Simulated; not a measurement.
Molecule: C$_{6}$H$_{8}$N, net charge 0, doublet state. It need not be the lowest isomer of its formula. 
Geometry from a B3LYP-D3(BJ)/def2-TZVP optimisation:
```
N
H 1 1.0044
C 1 1.3710 2 124.87
C 3 1.3874 1 107.17 2 180.00
H 4 1.0779 3 124.73 1 -180.00
C 1 1.3938 2 123.99 3 -180.00
C 6 1.3793 1 124.07 2 0.00
H 7 1.0786 6 120.08 1 -180.00
H 7 1.0807 8 118.19 6 -180.00
C 4 1.4012 5 126.96 3 -180.00
H 10 1.0772 4 127.32 5 0.00
C 3 1.4855 1 122.05 2 0.00
H 12 1.0888 3 110.06 1 180.00
H 12 1.0947 13 107.85 3 122.17
H 12 1.0947 13 107.85 14 115.66
```
Charge 0, spin multiplicity 2.
Markedly spin-contaminated UHF reference, which strains HF, MP2 and, less, CCSD(T): [CH2]c1ccc(C)[nH]1.

Property: enthalpy of formation at 298 K (from the atomisation energy, B3LYP-D3(BJ)/def2-TZVP harmonic zero-point and thermal terms from the program, and the atoms' enthalpies of formation in the G2/97 table; no spin-orbit terms, and no core term in the frozen-core levels), in eV. Valence correlation only, unless marked. UHF or UKS for open shells. Spin-orbit coupling is left out. Non-relativistic. The coupled-cluster limit lacks core correlation, which all-electron functionals hold. Basis-set limits of correlation are two-point, X^-3; Hartree-Fock from the larger set. [CCSD(T)-MP2]/basis is that difference in the basis named.

| level | program | enthalpy of formation at 298 K (eV) |
|---|---|---|
| HF/STO-3G | unnamed code | 11.69 |
| PBE0/def2-TZVPD | unnamed code | 1.00 |
| HSE06-D3(BJ)/def2-TZVPD | unnamed code + dftd3 | 0.68 |
| B2PLYP/def2-TZVPD | unnamed code | 2.54 |
| PBE-QIDH/def2-TZVPD | unnamed code | 1.90 |
| RI-MP2/CBS(cc-pVTZ,cc-pVQZ) | unnamed code | 1.07 |
| RI-MP2/CBS(cc-pVTZ,cc-pVQZ)+[CCSD(T)-MP2]/cc-pVTZ | unnamed code | 2.14 |
